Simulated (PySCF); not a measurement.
C₂H₆O, triplet, at the geometry of the source list (a higher spin typed on purpose: for a closed-shell molecule this is an excited state) (in this run its highest filled SCF level lies above zero, so its values depend strongly on the basis, on diffuse functions most of all). Base run: PySCF with M06/6-31G.

Geometry (Å):
```xyz
9

C      1.1664     0.0549    -0.0803
O     -0.0354     0.2529    -0.7783
C     -1.1701    -0.0284    -0.0011
H      1.2691    -0.9873     0.2480
H      1.2275     0.7068     0.8005
H      1.9715     0.2995    -0.7696
H     -1.1760    -1.0745     0.3310
H     -2.0354     0.1566    -0.6337
H     -1.2176     0.6196     0.8834
```
Charge 0, spin multiplicity 3.
Orbitals are unrestricted.
All else is at PySCF's defaults.
Base energy -154.58178 Eh.

The base run was repeated with changes; each row names its change, and settings that it needs were set with it.

```
change                               ΔE vs base (mEh)  grid points  electrons on the grid
-----------------------------------  ----------------  -----------  ---------------------
base                                            0.000       101168               26.00004
small_rho_cutoff = 0                            0.000       101168               26.00004
grids.level = 4                                 0.017       179728               26.00000
grids.prune = off                              -0.001       158552               26.00004
grids.radi_method = delley                      0.007       109808               26.00003
grids.level = 0                               -14.474         6984               26.01279
grids.atom_grid = (99, 590)                     0.017       293120               26.00000
grids.atom_grid = (50, 194)                    -0.129        59496               26.00026
grids.becke_scheme = stratmann                 -0.001       101168               26.00004
grids.radi_method = gauss_chebyshev             0.009        99080               26.00003
grids.atom_grid = (150, 974)                    0.017       732784               26.00000
```

Open shells are given as the SCF converged; they aren't shown to be the lowest states, and a large step between rows can be another state.
